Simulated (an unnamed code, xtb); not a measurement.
Breaking the Si1–H2 bond in SiH4 (SMILES [SiH4]) (multiplicity 1 held, fragments rigid). Energies count from the point at 1.480 Å.
Geometry at that point (charge 0, multiplicity 1):
```xyz
5

Si     0.00000     0.00000     0.00000
H     -0.18364    -1.14635    -0.91836
H     -0.73864     1.17247    -0.52051
H      1.44017     0.32787     0.09808
H     -0.51789    -0.35400     1.34078
```

| level | energy at R = 4.737 Å (kJ/mol) | minus FCI/6-31G | cost |
|---|---|---|---|
| GFN2-xTB | 433.0 | 102.7 | - |
| R-HF/6-31G | 713.7 | 383.4 | - |
| U-HF/6-31G | 286.5 | -43.8 | - |
| R-MP2/6-31G | 462.1 | 131.9 | - |
| U-MP2/6-31G | 320.5 | -9.8 | - |
| R-SCS-MP2/6-31G | 416.8 | 86.5 | - |
| U-SCS-MP2/6-31G | 326.3 | -4.0 | - |
| R-CCSD/6-31G | 346.8 | 16.5 | - |
| U-CCSD/6-31G | 330.3 | 0.0 | - |
| R-CCSD(T)/6-31G | 316.2 | -14.1 | - |
| U-CCSD(T)/6-31G | 330.6 | 0.3 | - |
| R-CCSDT/6-31G | 330.4 | 0.1 | - |
| R-CCSDT(Q)/6-31G | 330.1 | -0.1 | - |
| CASSCF(2,2)/6-31G | 327.4 | -2.9 | - |
| SC-NEVPT2 on CASSCF(2,2)/6-31G | 329.6 | -0.7 | ×1 |
| FIC-NEVPT4(SD) on CASSCF(2,2)/6-31G | 329.9 | -0.3 | ×1 |
| FIC-MRCISD on CASSCF(2,2)/6-31G | 330.6 | 0.3 | - |
| FIC-MRCISD+Q on CASSCF(2,2)/6-31G | 330.2 | 0.0 | ×1 |
| FCI/6-31G | 330.3 | 0.0 | - |

At this stretch R-CCSD ends 16.5 kJ/mol above full CI and R-CCSD(T) falls 14.1 kJ/mol below it: both are failures of these methods on a closed-shell reference as the bond breaks, not the bond's true energy. Full CI is exact for the correlated electrons in its own basis alone.

The rows run from 286.5 (U-HF/6-31G) to 713.7 kJ/mol (R-HF/6-31G).

Restricted levels (R-, RO-) in cc, def2 and unpolarised 6-31G sets keep to the state of the molecule at rest. Unrestricted levels (U-) break spin symmetry where that is lower. Active spaces are followed from a long bond inwards. Full CI gives the lowest state of the spin. Curves can end on different states.

Correlated levels freeze the cores.

Doubts at one or more of the structures used: a restricted determinant that unrestricted orbitals would lower (R-HF/6-31G, R-MP2/6-31G, R-SCS-MP2/6-31G, R-CCSD/6-31G, R-CCSD(T)/6-31G, R-CCSDT/6-31G, R-CCSDT(Q)/6-31G); a spin-contaminated determinant (U-HF/6-31G, U-MP2/6-31G, U-SCS-MP2/6-31G, U-CCSD/6-31G, U-CCSD(T)/6-31G); other coupled-cluster roots lie near (R-CCSD/6-31G, R-CCSD(T)/6-31G, R-CCSDT/6-31G, R-CCSDT(Q)/6-31G); T1 above 0.05 (R-CCSD/6-31G, R-CCSD(T)/6-31G, R-CCSDT/6-31G, R-CCSDT(Q)/6-31G).

Run with the unnamed code (Gaussian basis) for Hartree–Fock, density functionals and correlated methods; xtb for the GFN methods. Each number belongs to the level named beside it. The GFN methods have no spin term and hold the electronic entropy of 300 K.

Costs are rough ratios of core time to SC-NEVPT2 on CASSCF(2,2)/6-31G (about 0.7 s over the structures, on one shared machine); a dash marks a level with no comparable run of its own.

The unnamed code is a first-principles code.
